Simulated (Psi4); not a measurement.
# CH5BO (BH2(OMe)) at wB97X-V/aug-cc-pVDZ

Aim: the energy change on altering one bond length of CH5BO (BH2(OMe)) at wB97X-V/aug-cc-pVDZ, from 2 runs. 

The results are computed with Psi4 1.11.

1 further run of the same task is left out (set aside as unsound or not needed).

### Step 1. Starting point

CH5BO has 8 atoms, charge 0, and is taken as a singlet. As SMILES, `[H]B([H])OC`. The shape is that of a GFN2-xTB optimisation.

Bond lengths: B1–O4 1.321 Å, O4–C5 1.404 Å, B1–H2 1.183 Å, B1–H3 1.172 Å, C5–H6 1.092 Å, C5–H7 1.093 Å, C5–H8 1.094 Å. Angles: B1–O4–C5 124.9°, H2–B1–O4 122.5°, H3–B1–O4 115.3°, O4–C5–H6 108.6°, O4–C5–H7 108.8°, O4–C5–H8 111.9°, H2–B1–H3 122.2°, H6–C5–H7 108.8°, H6–C5–H8 109.5°, H7–C5–H8 109.3°.

### Step 2. The energy at wB97X-V/aug-cc-pVDZ

calc.in

```
memory 1600 MB

molecule system {
  0 1
  B
  H 1 r2
  H 1 r3 2 a3
  O 1 r4 3 a4 2 d4
  C 4 r5 1 a5 3 d5
  H 5 r6 4 a6 1 d6
  H 5 r7 6 a7 4 d7
  H 5 r8 6 a8 7 d8

  r2 = 1.182545
  r3 = 1.172126
  a3 = 122.1684
  r4 = 1.320663
  a4 = 115.33431
  d4 = -179.82068
  r5 = 1.404303
  a5 = 124.9439
  d5 = -179.82088
  r6 = 1.092415
  a6 = 108.59756
  d6 = -126.18546
  r7 = 1.09293
  a7 = 108.78686
  d7 = 118.22131
  r8 = 1.093746
  a8 = 109.46483
  d8 = 119.37276
  units angstrom
  symmetry c1
}

set {
  reference            rks
  puream               true
  e_convergence        1e-09
  d_convergence        1e-08
  scf_type             pk
  dft_radial_points    99
  dft_spherical_points 590
}

energy("wb97x-v/aug-cc-pVDZ")
```

On the command line:

```sh
psi4 -i calc.in -o calc.out -n 1
```

calc.out, cut to the lines that bear on the results:

```text
[...]
  Running in c1 symmetry.
[...]
  Nuclear repulsion =   70.900504599861975
[...]
  Multiplicity = 1
[...]
  Nalpha       = 12
  Nbeta        = 12
[...]
    Number of basis functions: 114
[...]
   @RKS iter   1:  -141.05384768112020   -7.01859e-01   4.41628e-03 DIIS/ADIIS
[...]
   @RKS iter  10:  -141.17118232086784   -3.13207e-11   6.97360e-09 DIIS
[...]
    Orbital Energies [Eh]
    ---------------------
    Doubly Occupied:
       1A    -19.259411     2A    -10.338974     3A     -6.862605
       4A     -1.187754     5A     -0.841227     6A     -0.662320
       7A     -0.590856     8A     -0.582802     9A     -0.542430
      10A     -0.469157    11A     -0.436455    12A     -0.403980
[...]
  @RKS Final Energy:  -141.17118232086784
   => Energetics <=
    Nuclear Repulsion Energy =             70.9005045998619750
    One-Electron Energy =                -330.7227522674921261
    Two-Electron Energy =                 132.2576023990871761
    DFT Exchange-Correlation Energy =     -13.7033083060118805
    Empirical Dispersion Energy =           0.0000000000000000
    VV10 Nonlocal Energy =                  0.0967712536870372
    Total Energy =                       -141.1711823208678425
[...]
 Multipole Moments:
 ------------------------------------------------------------------------------------
     Multipole            Electronic (a.u.)      Nuclear  (a.u.)        Total (a.u.)
 ------------------------------------------------------------------------------------
 L = 1.  Multiply by 2.5417464519 to convert [e a0] to [Debye]
 Dipole X            :          0.0058593           -0.0095641           -0.0037048
 Dipole Y            :          1.6227016           -2.2402633           -0.6175616
 Dipole Z            :         -1.2399218            1.4978032            0.2578814
 Magnitude           :                                                    0.6692525
[...]
```

It took 90 s on 1 thread of Intel Xeon 6975P-C (Granite Rapids), shared host; peak memory 0.86 GiB.

### Step 3. The distorted shape, same level

ch5bo.inp

```
memory 1600 MB

molecule {
  B      0.413048     1.169105     0.922330
  H      1.546718     0.934185     0.681460
  H      0.094888     2.040555     1.638730
  O     -0.581742     0.473255     0.402390
  C     -0.408730    -0.775400    -0.606980
  H     -1.004290    -0.584470    -1.502650
  H     -0.786680    -1.677140    -0.118600
  H      0.636530    -0.928750    -0.890170
  symmetry c1
}

set basis aug-cc-pVDZ
set reference rks
set puream true
set e_convergence 1e-09
set d_convergence 1e-08
set scf_type pk
set dft_radial_points 99
set dft_spherical_points 590

E, wfn = energy('wb97x-v', return_wfn=True)
```

On the command line:

```sh
psi4 -i ch5bo.inp -o ch5bo.out -n 1
```

ch5bo.out, cut to the lines that bear on the results:

```text
[...]
  Running in c1 symmetry.
[...]
  Nuclear repulsion =   67.232981439490999
[...]
  Multiplicity = 1
[...]
  Nalpha       = 12
  Nbeta        = 12
[...]
    Number of basis functions: 114
[...]
   @RKS iter   1:  -141.04971874044412   -9.90472e-01   4.16731e-03 ADIIS/DIIS
[...]
   @RKS iter  11:  -141.15478201577184   -6.70752e-12   3.19643e-09 DIIS
[...]
    Orbital Energies [Eh]
    ---------------------
    Doubly Occupied:
       1A    -19.257628     2A    -10.359749     3A     -6.855068
       4A     -1.138097     5A     -0.844457     6A     -0.634924
       7A     -0.567199     8A     -0.561792     9A     -0.533832
      10A     -0.484587    11A     -0.448500    12A     -0.392043
[...]
  @RKS Final Energy:  -141.15478201577184
   => Energetics <=
    Nuclear Repulsion Energy =             67.2329814394909988
    One-Electron Energy =                -323.5989280335238618
    Two-Electron Energy =                 128.7472927285730862
    DFT Exchange-Correlation Energy =     -13.6332542498603733
    Empirical Dispersion Energy =           0.0000000000000000
    VV10 Nonlocal Energy =                  0.0971260995482724
    Total Energy =                       -141.1547820157718718
[...]
 Multipole Moments:
 ------------------------------------------------------------------------------------
     Multipole            Electronic (a.u.)      Nuclear  (a.u.)        Total (a.u.)
 ------------------------------------------------------------------------------------
 L = 1.  Multiply by 2.5417464519 to convert [e a0] to [Debye]
 Dipole X            :         -0.7555704            0.8384849            0.0829145
 Dipole Y            :          1.5021195           -2.2415815           -0.7394619
 Dipole Z            :          1.2360107           -1.8305335           -0.5945228
 Magnitude           :                                                    0.9524369
[...]
```

It took 98 s on 1 thread of Intel Xeon 6975P-C (Granite Rapids), shared host; peak memory 0.86 GiB.

### Step 4. What came out

Level: wB97X-V/aug-cc-pVDZ.

| quantity | value |
| --- | --- |
| first shape: total energy | -141.17118 Eh |
| first shape: dipole moment | 1.70 D |
| first shape: HOMO energy | -10.99 eV |
| first shape: LUMO energy | 0.98 eV |
| first shape: HOMO–LUMO gap | 11.97 eV |
| distorted shape: total energy | -141.15478 Eh |
| distorted shape: dipole moment | 2.42 D |
| distorted shape: HOMO energy | -10.67 eV |
| distorted shape: LUMO energy | 0.90 eV |
| distorted shape: HOMO–LUMO gap | 11.57 eV |
| energy change with the O4–C5 bond stretched from 1.404 to 1.615 Å | 0.446 eV |

In words: With the O4–C5 bond stretched from 1.404 to 1.615 Å the energy rises by 0.45 eV (43.1 kJ/mol). The first shape isn't relaxed at this level, so the change isn't measured from a minimum.
